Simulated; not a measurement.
Born–Oppenheimer molecular dynamics of C₂HNO₂ (6 atoms, charge 0, multiplicity 1). It starts at the highest image of a converged band, a first-order saddle point between two minima.

Method: RKS PBE0-D4/def2-SVP.

```
ensemble                      : NVE (velocity Verlet)
time step                     : 0.5 fs
steps asked                   : 200
starting velocities drawn for : 100 K
seed                          : 6260
```

Frames 2.5 fs apart, positions in Å, forces in eV/Å.

Velocities at 55.0 fs (Å/ps):

```
N -1.72 1.77 -5.49
C 0.30 -0.44 10.01
O 14.36 -6.08 16.11
C -9.33 8.63 -22.38
O -0.77 0.35 -1.76
H -84.18 -31.30 -3.93
```

```xyz
6
Properties=species:S:1:pos:R:3:forces:R:3 time_fs=55.0 energy_less_start_eV=-1.294 T=2598
N 1.291 -1.945 0.482 0.40 -0.95 -0.49
C 0.806 -1.006 0.939 0.31 0.21 0.16
O 0.350 0.062 1.472 -4.68 0.25 -0.48
C -1.154 1.331 -1.466 -1.65 0.60 0.89
O -0.208 0.964 -1.922 1.68 -0.63 -0.86
H -0.729 0.008 1.308 3.93 0.52 0.78
6
Properties=species:S:1:pos:R:3:forces:R:3 time_fs=57.5 energy_less_start_eV=-0.790 T=1634
N 1.288 -1.942 0.467 -0.09 -0.08 -0.01
C 0.808 -1.007 0.963 1.20 -1.25 -0.67
O 0.375 0.047 1.512 -6.26 0.50 -0.40
C -1.181 1.353 -1.520 -0.20 0.05 0.16
O -0.207 0.964 -1.928 0.23 -0.07 -0.13
H -0.799 -0.051 1.326 5.11 0.85 1.05
6
Properties=species:S:1:pos:R:3:forces:R:3 time_fs=60.0 energy_less_start_eV=-1.513 T=2995
N 1.284 -1.940 0.453 -0.31 0.35 0.29
C 0.817 -1.015 0.985 1.67 -1.65 -1.01
O 0.378 0.034 1.550 -1.34 0.54 0.24
C -1.208 1.376 -1.574 1.67 -0.70 -0.55
O -0.206 0.964 -1.934 -1.65 0.69 0.58
H -0.582 -0.061 1.405 -0.04 0.77 0.45
6
Properties=species:S:1:pos:R:3:forces:R:3 time_fs=62.5 energy_less_start_eV=-1.129 T=2267
N 1.278 -1.936 0.439 0.10 -0.36 -0.08
C 0.833 -1.030 1.002 0.66 0.04 -0.19
O 0.383 0.024 1.589 7.84 0.22 0.74
C -1.228 1.396 -1.629 2.17 -0.93 -0.62
O -0.210 0.966 -1.938 -2.14 0.91 0.65
H -0.469 -0.034 1.498 -8.62 0.11 -0.50
6
Properties=species:S:1:pos:R:3:forces:R:3 time_fs=65.0 energy_less_start_eV=-1.090 T=2210
N 1.274 -1.934 0.425 0.57 -1.19 -0.60
C 0.852 -1.045 1.018 -0.83 1.74 0.73
O 0.408 0.014 1.631 -4.63 -0.56 -0.44
C -1.238 1.411 -1.688 0.90 -0.40 -0.18
O -0.222 0.971 -1.940 -0.87 0.38 0.21
H -0.727 0.001 1.569 4.87 0.03 0.27
6
Properties=species:S:1:pos:R:3:forces:R:3 time_fs=67.5 energy_less_start_eV=-0.907 T=1859
N 1.271 -1.937 0.409 0.23 -0.33 -0.01
C 0.867 -1.052 1.037 -0.97 1.32 0.38
O 0.419 0.003 1.671 -4.55 -0.57 -0.36
C -1.243 1.425 -1.748 -1.18 0.51 0.27
O -0.237 0.978 -1.942 1.20 -0.53 -0.24
H -0.750 0.038 1.653 5.28 -0.39 -0.04
6
Properties=species:S:1:pos:R:3:forces:R:3 time_fs=70.0 energy_less_start_eV=-1.411 T=2789
N 1.269 -1.941 0.393 -0.51 1.45 1.32
C 0.878 -1.052 1.058 -0.45 -0.25 -0.79
O 0.415 -0.011 1.710 4.83 -1.11 -0.46
C -1.254 1.440 -1.806 -1.74 0.78 0.26
O -0.248 0.982 -1.943 1.76 -0.80 -0.24
H -0.489 0.054 1.734 -3.88 -0.08 -0.09
6
Properties=species:S:1:pos:R:3:forces:R:3 time_fs=72.5 energy_less_start_eV=-1.406 T=2779
N 1.266 -1.938 0.383 -0.75 2.13 1.90
C 0.886 -1.054 1.075 -0.35 -1.05 -1.41
O 0.430 -0.029 1.747 4.39 -0.91 -0.46
C -1.272 1.460 -1.864 -0.02 0.00 0.02
O -0.253 0.985 -1.946 0.04 -0.02 0.01
H -0.476 0.071 1.818 -3.30 -0.16 -0.06
6
Properties=species:S:1:pos:R:3:forces:R:3 time_fs=75.0 energy_less_start_eV=-0.822 T=1694
N 1.259 -1.928 0.380 -0.34 1.20 1.21
C 0.892 -1.060 1.086 -0.74 -0.44 -0.89
O 0.463 -0.051 1.782 -4.12 0.37 0.51
C -1.291 1.479 -1.921 1.87 -0.90 -0.04
O -0.258 0.987 -1.949 -1.85 0.88 0.06
H -0.693 0.080 1.896 5.18 -1.11 -0.84
6
Properties=species:S:1:pos:R:3:forces:R:3 time_fs=77.5 energy_less_start_eV=-1.089 T=2206
N 1.251 -1.912 0.382 0.28 -0.33 -0.06
C 0.895 -1.069 1.092 -1.17 1.02 0.37
O 0.483 -0.072 1.819 -3.79 0.16 0.40
C -1.300 1.494 -1.978 2.14 -1.05 0.06
O -0.269 0.992 -1.951 -2.13 1.03 -0.04
H -0.630 0.026 1.926 4.67 -0.84 -0.74
6
Properties=species:S:1:pos:R:3:forces:R:3 time_fs=80.0 energy_less_start_eV=-1.048 T=2121
N 1.244 -1.897 0.384 0.55 -1.11 -0.78
C 0.892 -1.072 1.100 -0.86 1.66 1.03
O 0.492 -0.092 1.857 10.17 -0.76 -1.01
C -1.300 1.504 -2.035 0.61 -0.31 0.05
O -0.288 1.001 -1.954 -0.60 0.30 -0.03
H -0.350 -0.072 1.919 -9.87 0.22 0.74
6
Properties=species:S:1:pos:R:3:forces:R:3 time_fs=82.5 energy_less_start_eV=-1.547 T=3065
N 1.239 -1.887 0.384 0.31 -0.78 -0.56
C 0.885 -1.068 1.112 0.17 0.38 0.06
O 0.528 -0.115 1.893 -1.59 0.05 0.28
C -1.297 1.513 -2.092 -1.36 0.69 -0.18
O -0.309 1.011 -1.957 1.37 -0.70 0.21
H -0.464 -0.170 1.939 1.10 0.36 0.20
```

Of the whole run (100 fs, mean temperature of the second half 2283 K): The conserved energy stayed within 3.5 meV per atom of its start (net change 0.63 meV per atom), so there is no drift, though single steps change it by up to 24 meV in the whole system, a sign of fast motions only just resolved. The system heated up, since it started high on the potential surface and ran downhill. A run of 0.1 ps of so small a system gives no equilibrium averages. The orbitals stay closed-shell, which can raise the energy where a bond breaks towards radicals; this wasn't checked here.

Time of the run: 3.8 min on 1 CPU thread of a shared host.
